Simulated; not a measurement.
# Ligand exchange: HCN + SiH3(SiH3) → SiH3(CN) + SiH4

Species: HCN (hydrogen cyanide) `C#N`, singlet; SiH3(SiH3) (disilane), singlet; SiH3(CN) (silyl cyanide), singlet; SiH4 (silane) `[SiH4]`, singlet. The partners trade H for SiH3: C–H and Si–SiH3 bonds give way to C–SiH3 and Si–H.

Shapes, held fixed at every level: PBE0-D4/def2-TZVP. Programs: an electronic-structure code. The zero-point and thermal change to 298 K, harmonic and unscaled (PBE0-D4/def2-TZVP), is -3.9 kJ/mol.

```
                level                    kind  ΔH(298 K) (kJ/mol)  less CCSD(T)/CBS estimate core time (sum over the molecules)
    PBE-D4/def2-TZVPP                     GGA               -27.7                      +13.1                              7.1 s
  BHLYP-D4/def2-TZVPP           global hybrid               -45.4                       -4.6                              7.5 s
r2SCAN0-D4/def2-TZVPP           global hybrid               -37.6                       +3.2                               14 s
   wB97X-V/def2-TZVPP  range-separated hybrid               -40.2                       +0.6                               22 s
    B2PLYP/def2-TZVPP           double hybrid               -46.4                       -5.6                               12 s
     CCSD(T)/def2-SVP   coupled cluster or CI               -42.4                       -1.6                              3.6 s
   CCSD(T)/def2-TZVPP   coupled cluster or CI               -42.1                       -1.3                               35 s
 CCSD(T)/CBS estimate   coupled cluster or CI               -40.8                        0.0                            5.3 min
```

The highest level, CCSD(T)/CBS estimate, gives ΔH(298 K) = -40.8 kJ/mol; the levels span -46.4 to -27.7. The column of differences is taken from that level and isn't an error. No measured value is set beside it here. The CBS estimate extrapolates MP2 from def2-TZVPP and def2-QZVPP and adds CCSD(T) − MP2 in the triple-zeta set, cores frozen. Core time is wall time times threads, on shared x86 and Arm servers, and rough.

Time and hardware: 32 of the runs behind this (inputs of 3 to 8 atoms) needed 0.15 to 20 s of wall time each (median 1 s), on 2 to 4 threads of Arm Neoverse V2 (where recorded). For example: CCSD(T)/def2-SVP single point (4 runs), 0.15 to 0.6 s each; BHLYP-D4/def2-TZVPP single point (4 runs), 0.35 to 1.5 s each; PBE-D4/def2-TZVPP single point (4 runs), 0.35 to 1.2 s each; wB97X-V/def2-TZVPP single point (4 runs), 0.85 to 4 s each; CCSD(T)/def2-TZVPP single point (4 runs), 0.6 to 6.5 s each; PBE0-D4/def2-TZVP vibrational analysis (4 runs), 3.6 to 20 s each. This isn't a like-for-like benchmark. Some hosts were shared with other jobs. The program was a development build.
